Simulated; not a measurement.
Wurtzite ZnSe (metastable phase) was calculated with PBEsol-D3(BJ) (plane waves, PAW).

Run with plane-wave cutoff 520 eV, 12×12×6 k mesh (along the axes of the cell as run), Fermi–Dirac smearing 0.01 eV, scalar-relativistic PAW data made under PBE.

Shape and atoms are relaxed at each volume.

The direct gap at Γ against volume; x = 100 ln(V/21.670 Å³). One gap is withheld.

| V (Å³/atom) | x | gap (eV) |
|---|---|---|
| 20.803 | -4.08 | 1.578 |
| 21.237 | -2.02 | 1.494 |
| 21.670 | 0.00 | 1.411 |
| 22.103 | 1.98 | 1.330 |
| 22.537 | 3.92 | ? |

Task: Fit a straight line to the rows shown, give the volume deformation potential and predict the withheld gap.

Result: Means of the 4 rows: x̄ = -1.030, ȳ = 1.4533 eV. Σ(x − x̄)(y − ȳ) = -0.8353 and Σ(x − x̄)² = 20.404, so the slope is -0.0409 eV per unit of x, and dE_g/d ln V = -4.1 eV. At x = 3.92: 1.4533 + (-0.0409) × (3.92 − (-1.030)) = 1.251 eV. The run gives 1.253 eV, 0.002 eV above the line.

Spin–orbit coupling is not included.

Note: the bulk modulus comes from volumes at which shape and atoms were relaxed.
